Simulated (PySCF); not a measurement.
Atoms are numbered as in `[CH2:1]=[CH:2]/[CH:3]=[CH:4]/[CH3:5]` (H(Xn): hydrogen on atom n). Ha(C1) is cis to C3; Hb(C1) is trans to C3.

PySCF calculation with GIAO PBE0/pcSseg-2 shieldings and coordinates at the PBE0-D3(BJ)/def2-TZVP level; in vacuum, one conformer, relativity neglected, averaged over atoms made equivalent by symmetry, fast rotation or ring inversion.

δ = σ(ref) − σ, references computed at the same level: TMS for ¹³C (σref 186.03), ¹H (σref 31.52).

| atoms | nucleus | count | Hirshfeld charge | δ (ppm) |
| --- | --- | --- | --- | --- |
| H(C2) | ¹H | 1 | 0.05 | 6.76 |
| H(C4) | ¹H | 1 | 0.05 | 6.10 |
| C5 | ¹³C | 1 | -0.12 | 22.0 |
| C2 | ¹³C | 1 | -0.05 | 150.6 |
| C1 | ¹³C | 1 | -0.11 | ? |
| Ha(C1) | ¹H | 1 | 0.05 | 5.37 |
| C4 | ¹³C | 1 | -0.04 | 143.6 |
| C3 | ¹³C | 1 | -0.06 | ? |
| H(C5) | ¹H | 3 | 0.05 | 1.89 |
| Hb(C1) | ¹H | 1 | 0.05 | 5.22 |
| H(C3) | ¹H | 1 | 0.05 | ? |

Q: Fill in the missing shifts.

A: 
- C3: 144.5 ppm, alkene CH; as expected for a trigonal carbon in a double bond
- C1: 124.0 ppm, terminal =CH2 carbon; the olefinic region
- H(C3): 6.51 ppm, hydrogen on an alkene CH; attached to an sp2 carbon and in the plane of the double bond

Shifts are as computed. Against solution values, carbons near 30 ppm lie about +3 ppm off and those near 130 ppm about +9 ppm. Of 1309 compounds with measured shifts, 239 miss one by over three times the rms of a fit or turn the order of signals round; such compounds aren't used in these exercises.

Timing: the PBE0/pcSseg-2 NMR shielding run behind this (13 atoms in its input) took 95 s of wall time on 2 threads of Intel Xeon at 2.5 GHz, with a peak memory of 2.2 GiB. The host was shared with other jobs, which can slow a run.
